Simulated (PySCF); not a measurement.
C2H7N, triplet, at the geometry of the source list (a higher spin typed on purpose: for a closed-shell molecule this is an excited state); CAMB3LYP/def2-SVP (PySCF).

This input is right and runs as meant.

Input for PySCF:
```python
from pyscf import gto, scf, dft

mol = gto.Mole()
mol.atom = '''
    C     1.049300    0.472900   -0.017100
    C    -0.083400   -0.535900   -0.152700
    N    -1.365900    0.145600   -0.054700
    H     2.010300   -0.017200   -0.147700
    H     0.939700    1.249600   -0.768300
    H     1.025800    0.938200    0.966100
    H     0.044500   -1.330700    0.603700
    H    -0.041800   -1.005600   -1.139700
    H    -2.128900   -0.517500   -0.138900
    H    -1.449800    0.600600    0.849200
'''
mol.basis = 'def2-svp'
mol.charge = 0
mol.spin = 2
mol.verbose = 4
mol.build()

mf = dft.UKS(mol)
mf.xc = 'camb3lyp'
mf.kernel()
```

It converges to -134.74918 Eh.

Edit:
```diff
 mol.spin = 2
+mol.max_memory = 4
 mol.build()
```

Question: What happens when this is run?

Answer: max_memory was typed in GB, but PySCF reads MB. The program accepts it and gives the same energy as the correct input, -134.74918 Eh, so here the slip does no harm.

Edit:
```diff
 mf.xc = 'camb3lyp'
+mf.max_cycle = 3
 mf.kernel()
```

Question: What happens when this is run?

Answer: max_cycle is too small for the SCF. The run doesn't converge: `SCF not converged.`.

Edit:
```diff
 mf = dft.UKS(mol)
-mf.xc = 'camb3lyp'
+mf.xc_code = 'camb3lyp'
 mf.kernel()
```

Question: Predict the outcome of the edited job.

Answer: The functional was set on a name that is no attribute, so the default LDA ran. The run ends without an error, but with the wrong result: -133.61299 Eh against -134.74918 Eh for the correct input (713.0 kcal/mol). Signs: functional in use LDA,VWN in place of camb3lyp.

Edit:
```diff
 mol.charge = 0
-mol.spin = 2
+mol.spin = 4
 mol.build()
```

Question: What happens when this is run?

Answer: The spin was typed as 4, another state of the same parity. The run ends without an error, but with the wrong result: -134.34518 Eh against -134.74918 Eh for the correct input (253.5 kcal/mol). Signs: electrons (alpha, beta) 15, 11 in place of 14, 12; <S^2> 6.01 in place of 2.00.
